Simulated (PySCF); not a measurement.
Isomers of C5H13N, mass 87.105 u with the commonest isotopes. The calculation used PySCF 2.14.0, PBE0-D3(BJ)/def2-SVP geometry optimisation, gas phase. One conformer each, none proved a minimum here; rigid rotors.

Question: Order these by rotational constant C, largest first.
A. `[CH3:1][NH:2][CH2:3][CH:4]([CH3:5])[CH3:6]` with C1–N2–C3–C4 -178°, N2–C3–C4–C5 -175° (N-methylisobutylamine)
B. `[CH3:1][CH:2]([CH3:3])[CH2:4][CH2:5][NH2:6]` with C1–C2–C4–C5 173°, C2–C4–C5–N6 -173°, C4–C5–N6–H 180° and -63° (isopentylamine)
C. `CNC(C)(C)C`
D. `[CH3:1][CH:2]([CH3:3])[N:4]([CH3:5])[CH3:6]` with C1–C2–N4–C5 -73°
E. `[CH3:1][CH2:2][CH2:3][CH2:4][NH:5][CH3:6]` with C1–C2–C3–C4 179°, C2–C3–C4–N5 177°, C3–C4–N5–C6 180°

Answer: C (2631 MHz), D (2381 MHz), A (1564 MHz), B (1487 MHz), E (1142 MHz).

Question: Order these by dipole moment, smallest first.
A. `[CH3:1][CH2:2][CH2:3][CH2:4][NH:5][CH3:6]` with C1–C2–C3–C4 179°, C2–C3–C4–N5 177°, C3–C4–N5–C6 180°
B. `[CH3:1][CH:2]([CH3:3])[CH2:4][CH2:5][NH2:6]` with C1–C2–C4–C5 173°, C2–C4–C5–N6 -173°, C4–C5–N6–H 180° and -63° (isopentylamine)
C. `[CH3:1][CH:2]([CH3:3])[N:4]([CH3:5])[CH3:6]` with C1–C2–N4–C5 -73°

Answer: C (0.46 D), A (0.83 D), B (1.24 D).

Question: Order these by rotational constant A, smallest first.
A. `[CH3:1][CH2:2][CH2:3][CH2:4][NH:5][CH3:6]` with C1–C2–C3–C4 179°, C2–C3–C4–N5 177°, C3–C4–N5–C6 180°
B. `[CH3:1][CH:2]([CH3:3])[N:4]([CH3:5])[CH3:6]` with C1–C2–N4–C5 -73°
C. `[CH3:1][CH:2]([CH3:3])[CH2:4][CH2:5][NH2:6]` with C1–C2–C4–C5 173°, C2–C4–C5–N6 -173°, C4–C5–N6–H 180° and -63° (isopentylamine)
D. `CNC(C)(C)C`

Answer: D (4374 MHz), B (4486 MHz), C (6788 MHz), A (15812 MHz).

```
    SMILES  point group  Ia (u·Å²)  Ib (u·Å²)  Ic (u·Å²)      κ  μa (D)  μb (D)  μc (D)
    CCCCNC            –      31.96     427.46     442.58  -0.99    0.02    0.16    0.81
  CC(C)CCN           C1      74.45     292.33     339.89  -0.91    0.18    1.12    0.50
CC(C)N(C)C           C1     112.66     187.18     212.27  -0.70    0.09    0.34    0.29
CNC(C)(C)C            –     115.54     191.40     192.09  -0.99    0.01    0.02    0.80
  CNCC(C)C           C1      73.37     277.75     323.21  -0.90    0.27    0.65    0.60
```

Time and hardware: 5 timed runs behind this (PBE0-D3(BJ)/def2-SVP geometry optimisation; inputs of 19 atoms) took 34 to 73 s of wall time each (median 54 s), on one thread of Arm Neoverse V1 (where recorded). Some hosts were shared, so the times are rough.
